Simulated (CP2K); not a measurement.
**A workflow on CHNS (isothiocyanic acid)**

Wanted: energy and forces (PBE/DZVP-MOLOPT-SR-GTH), then energy and forces, then energy and forces, then energy and forces, then energy and gradient of CHNS (isothiocyanic acid). The setting varied is the starting guess. 

The results are computed with CP2K 2026.2.

## Step 1: Starting point

The species is CHNS (4 atoms), meant as a singlet with charge 0. SMILES: `N=C=S`. The coordinates come from a GFN2-xTB relaxation.

Bond lengths: N1–C2 1.196 Å, C2–S3 1.549 Å, N1–H4 0.996 Å. Angles: N1–C2–S3 169.5°, C2–N1–H4 137.4°.

## Step 2: Energy and gradient at PBE/DZVP-MOLOPT-SR-GTH (core potential) (run 1)

The input, run.inp:

```
&FORCE_EVAL
  METHOD QS
  &DFT
    BASIS_SET_FILE_NAME BASIS_MOLOPT
    POTENTIAL_FILE_NAME GTH_POTENTIALS
    CHARGE 0
    MULTIPLICITY 1
    &QS
      METHOD GPW
      EPS_DEFAULT 1.0E-10
    &END QS
    &MGRID
      CUTOFF 400
      REL_CUTOFF 50
      NGRIDS 4
    &END MGRID
    &POISSON
      PERIODIC NONE
      POISSON_SOLVER MULTIPOLE
    &END POISSON
    &SCF
      SCF_GUESS ATOMIC
      EPS_SCF 1.0E-06
      MAX_SCF 150
      ADDED_MOS 3
      &DIAGONALIZATION
        ALGORITHM STANDARD
      &END DIAGONALIZATION
      &MIXING
        METHOD DIRECT_P_MIXING
        ALPHA 0.4
      &END MIXING
    &END SCF
    &XC
      &XC_FUNCTIONAL PBE
      &END XC_FUNCTIONAL
    &END XC
    &PRINT
      &MOMENTS
        PERIODIC F
        REFERENCE COM
        MAX_MOMENT 1
      &END MOMENTS
      &MO ON
        ENERGIES T
        OCCUPATION_NUMBERS T
        NDIGITS 6
        &EACH
          QS_SCF 0
        &END EACH
        ADD_LAST NUMERIC
      &END MO
      &HIRSHFELD OFF
      &END HIRSHFELD
    &END PRINT
  &END DFT
  &SUBSYS
    &CELL
      ABC [angstrom] 9.4 9.1 8.7
      PERIODIC NONE
    &END CELL
    &COORD
      N     -0.269560     0.603140    -0.453890
      C      0.266760    -0.245870     0.196130
      S      1.202460    -1.214680     0.962110
      H     -1.199660     0.857400    -0.704350
    &END COORD
    &TOPOLOGY
      &CENTER_COORDINATES
      &END CENTER_COORDINATES
    &END TOPOLOGY
    &KIND N
      BASIS_SET DZVP-MOLOPT-SR-GTH-q5
      POTENTIAL GTH-PBE-q5
    &END KIND
    &KIND C
      BASIS_SET DZVP-MOLOPT-SR-GTH-q4
      POTENTIAL GTH-PBE-q4
    &END KIND
    &KIND S
      BASIS_SET DZVP-MOLOPT-SR-GTH-q6
      POTENTIAL GTH-PBE-q6
    &END KIND
    &KIND H
      BASIS_SET DZVP-MOLOPT-SR-GTH-q1
      POTENTIAL GTH-PBE-q1
    &END KIND
  &END SUBSYS
  &PRINT
    &FORCES ON
    &END FORCES
  &END PRINT
&END FORCE_EVAL

&GLOBAL
  PROJECT run
  RUN_TYPE ENERGY_FORCE
  PRINT_LEVEL MEDIUM
&END GLOBAL
```

On the command line:

```
OMP_NUM_THREADS=1 cp2k.psmp run.inp > run.out
```

Log:

```text
CP2K| version string:                                       CP2K version 2026.2
[...]
 GLOBAL| Method name                                                        CP2K
[...]
 GLOBAL| Run type                                                   ENERGY_FORCE
[...]
 DFT| Spin restricted Kohn-Sham (RKS) calculation                            RKS
 DFT| Multiplicity                                                             1
[...]
 DFT| Charge                                                                   0
[...]
 FUNCTIONAL| PBE:
 QS| Method:                                                                 GPW
[...]
 QS| Density cutoff [a.u.]:                                                200.0
[...]
 QS| Relative density cutoff [a.u.]:                                        25.0
[...]
                             - Atoms:                                          4
[...]
                             - Spherical basis functions:                     44
[...]
 Number of electrons:                                                         16
[...]
     1 P_Mix/Diag. 0.40E+00    1.5     0.95333189       -26.1301285672 -2.61E+01
[...]
    16 DIIS/Diag.  0.70E-06    1.6     0.00000084       -26.4033958722 -1.28E-12
  *** SCF run converged in    16 steps ***
[...]
  Overlap energy of the core charge distribution:               0.00000335664034
  Self energy of the core charge distribution:                -63.77565430599813
  Core Hamiltonian energy:                                     17.44425296185284
  Hartree energy:                                              26.75330071942443
  Exchange-correlation energy:                                 -6.82529860411810
  Total energy:                                               -26.40339587219862
[...]
  Dipole moment [Debye]
    X= -0.1579995E+01 Y=  0.4135627E+00 Z= -0.4129323E+00  Total=      1.6846157
  Decoupling Energy:                                               0.0000472186
 ENERGY| Total FORCE_EVAL ( QS ) energy [hartree]            -26.403395872199361
 FORCES| Atomic forces [hartree/bohr]
 FORCES|   Atom     x               y               z               |f|
 FORCES|      1 -6.64084018E-03  2.29957771E-02 -1.64492273E-02   2.90427891E-02
 FORCES|      2  7.42439822E-03 -6.05068238E-03  4.92821442E-03   1.07712461E-02
 FORCES|      3  1.18253483E-02 -1.83350414E-02  1.40511101E-02   2.59508439E-02
 FORCES|      4 -1.25055323E-02  8.57048799E-04 -1.54250860E-03   1.26294182E-02
 FORCES| Sum     1.03374031E-04 -5.32897923E-04  9.87588697E-04
 FORCES| Total atomic force                                       1.12694180E-03
[...]
```

Wall time 29 s (1 thread of Arm Neoverse N1, shared host); peak memory 0.67 GiB.

## Step 3: Energy and gradient at PBE/DZVP-MOLOPT-SR-GTH (core potential) (run 2)

The input, gas.inp:

```
&GLOBAL
  PROJECT_NAME gas
  RUN_TYPE ENERGY_FORCE
  PRINT_LEVEL MEDIUM
&END GLOBAL

&FORCE_EVAL
  METHOD Quickstep
  &DFT
    BASIS_SET_FILE_NAME BASIS_MOLOPT
    POTENTIAL_FILE_NAME GTH_POTENTIALS
    &QS
      METHOD GPW
      EPS_DEFAULT 1.0E-10
    &END QS
    &MGRID
      CUTOFF 400
      REL_CUTOFF 50
      NGRIDS 4
    &END MGRID
    &POISSON
      PERIODIC NONE
      POISSON_SOLVER MULTIPOLE
    &END POISSON
    &SCF
      SCF_GUESS CORE
      EPS_SCF 1.0E-06
      MAX_SCF 150
      ADDED_MOS 3
      &DIAGONALIZATION
        ALGORITHM STANDARD
      &END DIAGONALIZATION
      &MIXING
        METHOD DIRECT_P_MIXING
        ALPHA 0.4
      &END MIXING
    &END SCF
    &XC
      &XC_FUNCTIONAL PBE
      &END XC_FUNCTIONAL
    &END XC
    &PRINT
      &MOMENTS
        PERIODIC F
        REFERENCE COM
        MAX_MOMENT 1
      &END MOMENTS
      &MO ON
        ENERGIES T
        OCCUPATION_NUMBERS T
        NDIGITS 6
        &EACH
          QS_SCF 0
        &END EACH
        ADD_LAST NUMERIC
      &END MO
      &HIRSHFELD OFF
      &END HIRSHFELD
    &END PRINT
  &END DFT
  &SUBSYS
    &CELL
      ABC 9.4 9.1 8.7
      PERIODIC NONE
    &END CELL
    &COORD
      N     -0.269560     0.603140    -0.453890
      C      0.266760    -0.245870     0.196130
      S      1.202460    -1.214680     0.962110
      H     -1.199660     0.857400    -0.704350
    &END COORD
    &TOPOLOGY
      &CENTER_COORDINATES
      &END CENTER_COORDINATES
    &END TOPOLOGY
    &KIND N
      BASIS_SET DZVP-MOLOPT-SR-GTH-q5
      POTENTIAL GTH-PBE-q5
    &END KIND
    &KIND C
      BASIS_SET DZVP-MOLOPT-SR-GTH-q4
      POTENTIAL GTH-PBE-q4
    &END KIND
    &KIND S
      BASIS_SET DZVP-MOLOPT-SR-GTH-q6
      POTENTIAL GTH-PBE-q6
    &END KIND
    &KIND H
      BASIS_SET DZVP-MOLOPT-SR-GTH-q1
      POTENTIAL GTH-PBE-q1
    &END KIND
  &END SUBSYS
  &PRINT
    &FORCES ON
    &END FORCES
  &END PRINT
&END FORCE_EVAL
```

On the command line:

```
OMP_NUM_THREADS=1 cp2k.psmp -i gas.inp -o gas.out
```

Log:

```text
CP2K| version string:                                       CP2K version 2026.2
[...]
 GLOBAL| Method name                                                        CP2K
[...]
 GLOBAL| Run type                                                   ENERGY_FORCE
[...]
 DFT| Spin restricted Kohn-Sham (RKS) calculation                            RKS
 DFT| Multiplicity                                                             1
[...]
 DFT| Charge                                                                   0
[...]
 FUNCTIONAL| PBE:
 QS| Method:                                                                 GPW
[...]
 QS| Density cutoff [a.u.]:                                                200.0
[...]
 QS| Relative density cutoff [a.u.]:                                        25.0
[...]
                             - Atoms:                                          4
[...]
                             - Spherical basis functions:                     44
[...]
 Number of electrons:                                                         16
[...]
     1 P_Mix/Diag. 0.40E+00    1.6     3.32515274       -12.2933982810 -1.23E+01
[...]
    19 DIIS/Diag.  0.36E-06    1.6     0.00000051       -26.4033958722 -4.58E-11
  *** SCF run converged in    19 steps ***
[...]
  Overlap energy of the core charge distribution:               0.00000335664034
  Self energy of the core charge distribution:                -63.77565430599813
  Core Hamiltonian energy:                                     17.44425424294229
  Hartree energy:                                              26.75329966928099
  Exchange-correlation energy:                                 -6.82529883506482
  Total energy:                                               -26.40339587219933
[...]
  Dipole moment [Debye]
    X= -0.1580003E+01 Y=  0.4135716E+00 Z= -0.4129394E+00  Total=      1.6846273
  Decoupling Energy:                                               0.0000472191
 ENERGY| Total FORCE_EVAL ( QS ) energy [hartree]            -26.403395872199518
 FORCES| Atomic forces [hartree/bohr]
 FORCES|   Atom     x               y               z               |f|
 FORCES|      1 -6.64080517E-03  2.29954798E-02 -1.64490111E-02   2.90424233E-02
 FORCES|      2  7.42415703E-03 -6.05029251E-03  4.92791629E-03   1.07707245E-02
 FORCES|      3  1.18254047E-02 -1.83351016E-02  1.40511577E-02   2.59509379E-02
 FORCES|      4 -1.25053825E-02  8.57016670E-04 -1.54247471E-03   1.26292635E-02
 FORCES| Sum     1.03374062E-04 -5.32897612E-04  9.87588131E-04
 FORCES| Total atomic force                                       1.12694116E-03
[...]
```

It took 35 s on 1 thread of Arm Neoverse N1, shared host; peak memory 0.66 GiB.

Runs 3 to 4 aren't shown in full; the table further down has their settings and results.

## Step 4: Energy and gradient at PBE/DZVP-MOLOPT-SR-GTH (core potential) (run 5)

The input, mol.inp:

```
&GLOBAL
  PROJECT_NAME mol
  RUN_TYPE ENERGY_FORCE
  PRINT_LEVEL MEDIUM
&END GLOBAL

&FORCE_EVAL
  METHOD QUICKSTEP
  &DFT
    BASIS_SET_FILE_NAME BASIS_MOLOPT
    POTENTIAL_FILE_NAME GTH_POTENTIALS
    &QS
      METHOD GPW
      EPS_DEFAULT 1.0E-10
    &END QS
    &MGRID
      CUTOFF 400
      REL_CUTOFF 50
      NGRIDS 4
    &END MGRID
    &POISSON
      PERIODIC NONE
      POISSON_SOLVER MULTIPOLE
    &END POISSON
    ! self-consistent field
    &SCF
      SCF_GUESS EHT
      EPS_SCF 1.0E-06
      MAX_SCF 150
      ADDED_MOS 3
      &DIAGONALIZATION
        ALGORITHM STANDARD
      &END DIAGONALIZATION
      &MIXING
        METHOD DIRECT_P_MIXING
        ALPHA 0.4
      &END MIXING
    &END SCF
    &XC
      &XC_FUNCTIONAL PBE
      &END XC_FUNCTIONAL
    &END XC
    &PRINT
      &MOMENTS
        PERIODIC F
        REFERENCE COM
        MAX_MOMENT 1
      &END MOMENTS
      &MO ON
        ENERGIES T
        OCCUPATION_NUMBERS T
        NDIGITS 6
        &EACH
          QS_SCF 0
        &END EACH
        ADD_LAST NUMERIC
      &END MO
      &HIRSHFELD OFF
      &END HIRSHFELD
    &END PRINT
  &END DFT
  &SUBSYS
    &CELL
      ABC 9.4 9.1 8.7
      PERIODIC NONE
    &END CELL
    &COORD
      N     -0.269560     0.603140    -0.453890
      C      0.266760    -0.245870     0.196130
      S      1.202460    -1.214680     0.962110
      H     -1.199660     0.857400    -0.704350
    &END COORD
    &TOPOLOGY
      &CENTER_COORDINATES
      &END CENTER_COORDINATES
    &END TOPOLOGY
    &KIND N
      BASIS_SET DZVP-MOLOPT-SR-GTH-q5
      POTENTIAL GTH-PBE-q5
    &END KIND
    &KIND C
      BASIS_SET DZVP-MOLOPT-SR-GTH-q4
      POTENTIAL GTH-PBE-q4
    &END KIND
    &KIND S
      BASIS_SET DZVP-MOLOPT-SR-GTH-q6
      POTENTIAL GTH-PBE-q6
    &END KIND
    &KIND H
      BASIS_SET DZVP-MOLOPT-SR-GTH-q1
      POTENTIAL GTH-PBE-q1
    &END KIND
  &END SUBSYS
  &PRINT
    &FORCES ON
    &END FORCES
  &END PRINT
&END FORCE_EVAL
```

On the command line:

```
OMP_NUM_THREADS=1 cp2k.psmp mol.inp > mol.out
```

Log:

```text
CP2K| version string:                                       CP2K version 2026.2
 CP2K| Input file name                                                   mol.inp

[... 216 lines left out ...]
 ===== Routine Calling Stack =====

           10 cp_ddapc_init
            9 qs_env_update_s_mstruct
            8 qs_energies_init_hamiltonians
            7 calculate_eht_guess
            6 calculate_first_density_matrix
            5 scf_env_initial_rho_setup
            4 init_scf_run
            3 qs_energies
            2 qs_forces
            1 CP2K

Program received signal SIGABRT: Process abort signal.
```

Wall time 1.6 s (1 thread of Arm Neoverse N1, shared host); peak memory 0.44 GiB.

The program broke off before the end.

## Step 5: Overview of the runs

| run | starting guess | energy (Eh) | dipole moment (D) | HOMO energy (eV) | LUMO energy (eV) | wall time |
| --- | --- | --- | --- | --- | --- | --- |
| 1 | atomic | -26.403396 | 1.68 | -6.16 | -1.59 | 29 s |
| 2 | core | -26.403396 | 1.68 | -6.16 | -1.59 | 35 s |
| 3 | random | -26.403396 | 1.68 | -6.16 | -1.59 | 35 s |
| 4 | mopac | -26.403396 | 1.68 | -6.16 | -1.59 | 28 s |
| 5 | eht | refused | – | – | – | 1.6 s |

## Step 6: Results

```
                                               quantity         value
            run 4, PBE/DZVP-MOLOPT-SR-GTH: total energy  -26.40340 Eh
           run 4, PBE/DZVP-MOLOPT-SR-GTH: dipole moment        1.68 D
             run 4, PBE/DZVP-MOLOPT-SR-GTH: HOMO energy      -6.16 eV
             run 4, PBE/DZVP-MOLOPT-SR-GTH: LUMO energy      -1.59 eV
           run 4, PBE/DZVP-MOLOPT-SR-GTH: HOMO–LUMO gap       4.57 eV
run 4, PBE/DZVP-MOLOPT-SR-GTH: largest force on an atom    1.493 eV/Å
```

**Reading.** Of the runs within 0.1 mEh of the first, run 4 is fastest: 28 s against 29 s. All runs together took 2.1 min, the longest 35 s. 1 of the 5 runs did not end normally.
